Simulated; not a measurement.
We consider chalcopyrite CuInS2, described by LC-ωPBE (plane waves, PAW).

The run printed, among other lines:

```
WARN output.stress: scf.exx.energy_threshold = 1e-6 eV is looser than the 8e-8 eV advised for a stress under a hybrid functional (1e-8 eV for each atom of the …
Crystal: 8 atoms, lattice volume = 169.784 Å³
Basis set: ecut = 460 eV, 3795 PW (Γ), exchange–correlation on 96×96×96 points (8 copies of the dense FFT grid, shifted against one another)
Bands: 53, of which v1, the nominal top of the filled ones, is band 44 counted from 1 (43 counted from 0)
Symmetry: 8 space group operations
Space group: I-42d (ITA 122), of the structure as read, at distance tolerance 5.5e-5 Å
k-points: 30 of 216 (time reversal used)
SCF iter   1: F=—  HF=-28058.143540 eV  |F-HF|=—  |Δ(HF+E_count)|=         —  Δρ=1.62e-3  dr2=4.08e-3
SCF iter   2: F=—  HF=-28058.143200 eV  |F-HF|=—  |Δ(HF+E_count)|=   3.40e-4  Δρ=4.42e-4  dr2=3.16e-4
  ...
Crystal: 8 atoms, lattice volume = 169.784 Å³
Initial density: handed on by an earlier stage of this run
Functional: x = pbe(κ = 0.804, μ = 0.2195149727645171) + 1 (exact − pbe) at long range (ω = 0.7558904498503081 Å⁻¹), c = pbe(β = 0.06672455060314922)
Crystal: 8 atoms, lattice volume = 169.784 Å³
Crystal: 8 atoms, lattice volume = 169.784 Å³
SCF iter   3: F=—  HF=-28062.444336 eV  |F-HF|=—  |Δ(HF+E_count)|=   2.30e-9  Δρ=6.81e-7  dr2=6.07e-10
SCF iter   4: F=-28062.444336 eV  HF=-28062.444336 eV  |F-HF|=2.15e-10  |Δ(HF+E_count)|=  3.20e-10  Δρ=4.21e-7  dr2=1.95e-10
SCF 4 converged in 4 iterations: F = -28062.444336 eV  dr2 = 1.95e-10
Free energy (F): -28062.444336 eV
Internal energy: -28062.444336 eV  (E = F + TS)
E sigma→0 (E₀):  -28062.444336 eV
Fermi energy:    7.657272 eV
--- Forces (eV/Å), atoms counted from 1 ---
  atom   1  In    -0.00000000     0.00000000    -0.00000000
  atom   2  In    -0.00000000     0.00000000    -0.00000000
  atom   3  Cu    -0.00000000     0.00000000     0.00000000
  atom   4  Cu    -0.00000000     0.00000000     0.00000000
  atom   5  S     -0.25912607     0.00000000     0.00000000
  atom   6  S     -0.00000000     0.25912607     0.00000000
  atom   7  S      0.25912607     0.00000000     0.00000000
  atom   8  S     -0.00000000    -0.25912607    -0.00000000
--- Stress (GPa, compression-positive) ---
       -2.504180       0.000000       0.000000
        0.000000      -2.504180       0.000000
        0.000000       0.000000      -2.327797
  P = ⅓ Tr σ = -2.4454 GPa (-24.454 kbar)
```

Write an input file that could have produced this run (the log leaves some choices open).

One answer among several that fit: 
Input:
```yaml
crystal:
  lattice:
    - [-2.761395, 2.761395, 5.566475]
    - [2.761395, -2.761395, 5.566475]
    - [2.761395, 2.761395, -5.566475]
  atoms:
    - { symbol: In, position: [0.5, 0.5, 0.0] }
    - { symbol: In, position: [0.25, 0.75, 0.5] }
    - { symbol: Cu, position: [0.0, 0.0, 0.0] }
    - { symbol: Cu, position: [0.75, 0.25, 0.5] }
    - { symbol: S, position: [0.875, 0.89554, 0.52054] }
    - { symbol: S, position: [0.10446, 0.625, 0.97946] }
    - { symbol: S, position: [0.375, 0.35446, 0.47946] }
    - { symbol: S, position: [0.64554, 0.125, 0.02054] }
basis:
  ecutwfc: 460
  ecutrho_ratio: 4
  xc_grid: 2
kpoints:
  mp_grid: { grid: [6, 6, 6] }
hamiltonian:
  xc: lc_wpbe
  dispersion: none
  pseudopotentials: { kind: paw }
scf:
  occupations: { method: fermi_dirac, width: 0.01 }
  convergence: { dr2_threshold: 0.0000000008 }
output:
  forces: true
  stress: true
  eigenvalues: true
```

The PAW data were made under PBE.

Note: cell and atoms aren't relaxed at this level (largest force component 0.26 eV/Å, pressure -2.4 GPa).

The program is a code for electronic structure.
